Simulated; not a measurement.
Antifluorite Na2Se, treated with G0W0@HSE06 (hard PAW, contour deformation).

The cell has the measured lattice parameters. Conventional cell: a = 6.8232 Å, b = 6.8232 Å, c = 6.8232 Å, α = 90.00°, β = 90.00°, γ = 90.00°.

The quasiparticle gap at Γ at a fixed k mesh 2×2×2:

```csv
response cutoff,value (eV)
"150 eV, 609 empty bands",3.878
"200 eV, 937 empty bands",3.910
"250 eV, 1310 empty bands",3.930
"300 eV, 1721 empty bands",3.940
```

Problem. Taking the value to converge with the response cutoff E as E^(−3/2), extrapolate from the last two rows.

Solution. With y = y∞ + c/w and weights w = 3953 and 5196 for the last two rows, y∞ = (w2 y2 − w1 y1)/(w2 − w1) = (5196 × 3.940 − 3953 × 3.930)/1243 = 3.972 eV, which lies 0.032 beyond the last row. Successive pairs of rows give 3.969, 3.980, 3.972. The limit also hangs on the law assumed, so its last digits aren't firm.

The other settings are not extrapolated, so this is the limit in one setting alone.

Spin–orbit coupling is not included.

Note: GW on a hybrid start was not checked against another program.
